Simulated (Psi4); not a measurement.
# TPSS/def2-TZVP run of CH3BO (Borane carbonyl)

What is the vertical singlet–triplet gap of CH3BO (Borane carbonyl) at TPSS/def2-TZVP? 

Program for the calculation: Psi4 1.11.

1 further run of the same task is left out (set aside as unsound or not needed). Runs told in other sessions of the task aren't counted.

**1. The system as given**

The species is CH3BO (6 atoms), meant as a singlet with charge 0. SMILES: `[BH3-]C#[O+]`. Geometry: relaxed at PBE0-D4/def2-TZVP.

Bond lengths: B1–C2 1.512 Å, C2–O3 1.127 Å, B1–H4 1.209 Å, B1–H5 1.209 Å, B1–H6 1.209 Å. Angles: B1–C2–O3 179.9°, C2–B1–H4 104.6°, C2–B1–H5 104.5°, C2–B1–H6 104.5°, H4–B1–H5 113.9°, H4–B1–H6 113.9°, H5–B1–H6 113.9°.

**2. Energy and gradient at TPSS/def2-TZVP**

File ch3bo.py:

```python
import psi4

psi4.set_memory(2200000000)
psi4.set_num_threads(1)
psi4.core.set_output_file('psi4.out', False)

m = psi4.geometry("""
0 1
B     -0.275160     0.419730    -0.199910
C      0.494180    -0.755680     0.359250
O      1.068320    -1.631140     0.776320
H     -1.437140     0.121710    -0.050320
H      0.069540     0.485120    -1.356800
H      0.080260     1.360240     0.471460
units angstrom
symmetry c1
""")

psi4.set_options({
    'basis': 'def2-TZVP',
    'reference': 'rks',
    'puream': True,
    'e_convergence': 1e-09,
    'd_convergence': 1e-08,
    'scf_type': 'pk',
    'dft_radial_points': 99,
    'dft_spherical_points': 590,
})

energy_value, wavefunction = psi4.gradient("tpss", molecule=m, return_wfn=True)
print('gradient / Eh bohr^-1')
print(energy_value.np.round(6))
print(f'energy = {wavefunction.energy():.10f} Eh')
```

Run with:

```bash
$ python ch3bo.py
```

psi4.out, shortened:

```text
[...]
  Running in c1 symmetry.
[...]
  Nuclear repulsion =   56.830250486033535
[...]
  Multiplicity = 1
[...]
  Nalpha       = 11
  Nbeta        = 11
[...]
    Number of basis functions: 111
[...]
   @RKS iter   1:  -139.81846829753596   -3.69791e-01   5.76834e-03 DIIS/ADIIS
[...]
   @RKS iter  11:  -140.05455090223370   -1.10845e-12   5.85148e-09 DIIS
[...]
    Orbital Energies [Eh]
    ---------------------
    Doubly Occupied:
       1A    -19.010742     2A    -10.139762     3A     -6.554444
       4A     -1.121183     5A     -0.609357     6A     -0.513424
       7A     -0.465988     8A     -0.465986     9A     -0.365136
      10A     -0.310555    11A     -0.310550
[...]
  @RKS Final Energy:  -140.05455090223370
   => Energetics <=
    Nuclear Repulsion Energy =             56.8302504860335347
    One-Electron Energy =                -300.8948099017969753
    Two-Electron Energy =                 123.1722929538689471
    DFT Exchange-Correlation Energy =     -19.1622844403392314
    Empirical Dispersion Energy =           0.0000000000000000
    VV10 Nonlocal Energy =                  0.0000000000000000
    Total Energy =                       -140.0545509022337001
[...]
 Multipole Moments:
 ------------------------------------------------------------------------------------
     Multipole            Electronic (a.u.)      Nuclear  (a.u.)        Total (a.u.)
 ------------------------------------------------------------------------------------
 L = 1.  Multiply by 2.5417464519 to convert [e a0] to [Debye]
 Dipole X            :          2.0417103           -1.7680871            0.2736232
 Dipole Y            :         -3.1204461            2.7021024           -0.4183437
 Dipole Z            :          1.4840286           -1.2851222            0.1989064
 Magnitude           :                                                    0.5380008
[...]
  -Total Gradient:
     Atom            X                  Y                   Z
    ------   -----------------  -----------------  -----------------
       1        0.001987694948    -0.003052988421     0.001444845397
       2        0.011541628757    -0.017588630499     0.008385144260
       3       -0.014825931127     0.022632752822    -0.010773941137
       4        0.000673651998    -0.000514888224     0.000242544530
       5        0.000306778943    -0.000618516245     0.000575207717
       6        0.000315265543    -0.000856372652     0.000125555812
[...]
```

Standard output:

```text
gradient / Eh bohr^-1
[[ 0.001988 -0.003053  0.001445]
 [ 0.011542 -0.017589  0.008385]
 [-0.014826  0.022633 -0.010774]
 [ 0.000674 -0.000515  0.000243]
 [ 0.000307 -0.000619  0.000575]
 [ 0.000315 -0.000856  0.000126]]
energy = -140.0545509022 Eh
```

It took 67 s on 1 thread of AMD EPYC 7R43 (Zen 3), shared host; peak memory 0.91 GiB.

**3. The triplet at the same level**

File job.py:

```python
import psi4

psi4.set_memory(2200000000)
psi4.set_num_threads(1)
psi4.core.set_output_file('run.log', False)

m = psi4.geometry("""
0 3
B     -0.275160     0.419730    -0.199910
C      0.494180    -0.755680     0.359250
O      1.068320    -1.631140     0.776320
H     -1.437140     0.121710    -0.050320
H      0.069540     0.485120    -1.356800
H      0.080260     1.360240     0.471460
symmetry c1
no_reorient
no_com
""")

options = {'basis': 'def2-TZVP', 'reference': 'uks', 'puream': True, 'e_convergence': 1e-09, 'd_convergence': 1e-08, 'scf_type': 'pk', 'dft_radial_points': 99, 'dft_spherical_points': 590, 'maxiter': 100}
psi4.set_options(options)

E, wfn = psi4.gradient("TPSS", return_wfn=True)
psi4.oeprop(wfn, "DIPOLE", "MULLIKEN_CHARGES", "QUADRUPOLE")
print('gradient / Eh bohr^-1')
print(E.np.round(6))
print(f'energy = {wfn.energy():.10f} Eh')
```

Run with:

```bash
$ python job.py
```

run.log, shortened:

```text
[...]
  Running in c1 symmetry.
[...]
  Nuclear repulsion =   56.830250486033535
[...]
  Multiplicity = 3
[...]
  Nalpha       = 12
  Nbeta        = 10
[...]
    Number of basis functions: 111
[...]
   @UKS iter   1:  -139.59126986308385   -1.42592e-01   5.76779e-03 DIIS/ADIIS
[...]
   @UKS iter  29:  -139.82762015187927   -5.45128e-11   7.47554e-09 DIIS
[...]
   @S^2 Observed:                2.008496336E+00
[...]
  @UKS Final Energy:  -139.82762015187927
   => Energetics <=
    Nuclear Repulsion Energy =             56.8302504860335347
    One-Electron Energy =                -301.2488698335740764
    Two-Electron Energy =                 123.7930050460616513
    DFT Exchange-Correlation Energy =     -19.2020058504003828
    Empirical Dispersion Energy =           0.0000000000000000
    VV10 Nonlocal Energy =                  0.0000000000000000
    Total Energy =                       -139.8276201518792732
  UHF NO Occupations:
  HONO-2 :   10  A 1.9976920
  HONO-1 :   11  A 1.0000000
[...]
  -Total Gradient:
     Atom            X                  Y                   Z
    ------   -----------------  -----------------  -----------------
       1       -0.089547826765     0.011661086110    -0.005743641219
       2        0.074484231706    -0.136735678712     0.065107761083
       3       -0.092778479576     0.146110716749    -0.069607119728
       4        0.059700958049    -0.016739972481     0.007964716447
       5        0.024272259106     0.005142447407     0.016688890013
       6        0.023868024121    -0.009437693020    -0.014411022820
[...]
  Mulliken Charges: (a.u.)
   Center  Symbol    Alpha    Beta     Spin     Total
       1     B     2.80400  2.53694  0.26707 -0.34094
       2     C     3.28953  2.65965  0.62987  0.05082
       3     O     4.21910  3.80850  0.41060 -0.02760
       4     H     0.64426  0.18958  0.45468  0.16617
       5     H     0.52241  0.40139  0.12102  0.07619
       6     H     0.52070  0.40393  0.11676  0.07537
   Total alpha = 12.00000, Total beta = 10.00000, Total charge = -0.00000
```

Standard output:

```text
gradient / Eh bohr^-1
[[-0.089548  0.011661 -0.005744]
 [ 0.074484 -0.136736  0.065108]
 [-0.092778  0.146111 -0.069607]
 [ 0.059701 -0.01674   0.007965]
 [ 0.024272  0.005142  0.016689]
 [ 0.023868 -0.009438 -0.014411]]
energy = -139.8276201519 Eh
```

Wall time 4.2 min (1 thread of AMD EPYC 7R43 (Zen 3), shared host); peak memory 0.9 GiB.

**4. Outcome**

Level: TPSS/def2-TZVP.

```
                                        quantity          value
                           singlet: total energy  -140.05455 Eh
                          singlet: dipole moment         1.37 D
                            singlet: HOMO energy       -8.45 eV
                            singlet: LUMO energy       -2.30 eV
                          singlet: HOMO–LUMO gap        6.15 eV
               singlet: largest force on an atom     1.498 eV/Å
                           triplet: total energy  -139.82762 Eh
                          triplet: dipole moment         1.54 D
     triplet: HOMO energy (highest over α and β)       -2.24 eV
                                   triplet: ⟨S²⟩          2.008
               triplet: largest force on an atom     9.593 eV/Å
vertical energy of the triplet above the singlet       6.175 eV
```

At this shape the triplet lies 6.18 eV (596 kJ/mol) above the singlet. The largest force (singlet) is 1.50 eV/Å: the shape isn't a stationary point for this species at this level. With no_com the log's rotational constants are taken about the origin, not the centre of mass, so they aren't the molecule's. Mulliken charges (triplet) run from -0.34 on B1 to +0.17 on H4; they depend strongly on the basis.
